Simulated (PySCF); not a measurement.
**17O chemical shifts**

[PySCF 2.14.0 with density-fitted response routines: coordinates at the GFN2-xTB level; GIAO PBE0/pcSseg-1 shieldings; one averaged value for each set of equivalent atoms; single conformer; no relativistic terms; in vacuum]

Shieldings were converted by a linear fit to measured shifts: 17O: δ = 266.70 − 0.911σ (rms 10.7 ppm, 155 shifts, 12.2 ppm with the 3 outliers that the fit left out vs liquid water, solution or neat liquid). Occasional misses reach two or three times the rms, and more in compound classes unlike the fitted ones.

(1) Give the 17O shifts of `CC[C@@H](C)C(=O)OC`, `CC(C)O[Si@H](O)C#C[SiH3]`, `CCC(N)=O`, `CO[Si@H](N)[SiH3]`, `CN(C)C=O`, `CCC[P@]1(=O)C(C)=C1[SiH3]`.

(2) Order these by 17O shift, lowest first.
A. C=NCOC
B. CNC(C)=O
C. CCCC1OCCO1

## Answers

(1) 
| compound | environment | δ (ppm) |
| --- | --- | --- |
| [CH3:1][CH2:2][C@@H:3]([CH3:4])[C:5](=[O:6])[O:7][CH3:8] | O6: ester carbonyl oxygen | 335.4 |
| [CH3:1][CH2:2][C@@H:3]([CH3:4])[C:5](=[O:6])[O:7][CH3:8] | O7: ester alkoxy oxygen | 140.0 |
| [CH3:1][CH:2]([CH3:3])[O:4][Si@H:5]([OH:6])[C:7]#[C:8][SiH3:9] | O4: oxygen bonded to C, Si | 33.1 |
| [CH3:1][CH:2]([CH3:3])[O:4][Si@H:5]([OH:6])[C:7]#[C:8][SiH3:9] | O6: oxygen bonded to Si, H | 1.4 |
| CCC(N)=O | amide-type carbonyl oxygen | 342.5 |
| CO[Si@H](N)[SiH3] | oxygen bonded to C, Si | -20.7 |
| CN(C)C=O | amide-type carbonyl oxygen | 336.0 |
| CCC[P@]1(=O)C(C)=C1[SiH3] | P=O oxygen | 38.4 |

(2) A (-18.2 ppm, ether oxygen), C (47.0 ppm, ether oxygen), B (341.3 ppm, amide-type carbonyl oxygen).

In solution the two oxygens of a carboxylic acid give one averaged line by proton exchange, and hydrogen bonding shields acid and N–H amide carbonyl oxygens by tens of ppm; neither is in these numbers.

Run times: 9 timed runs behind this (PBE0/pcSseg-1 NMR shielding; inputs of 12 to 22 atoms) took 8.3 to 66 s of wall time each (median 20 s), on one thread of Arm Neoverse V1 or Intel Xeon Platinum 8488C (where recorded). Some hosts were shared, so the times are rough.
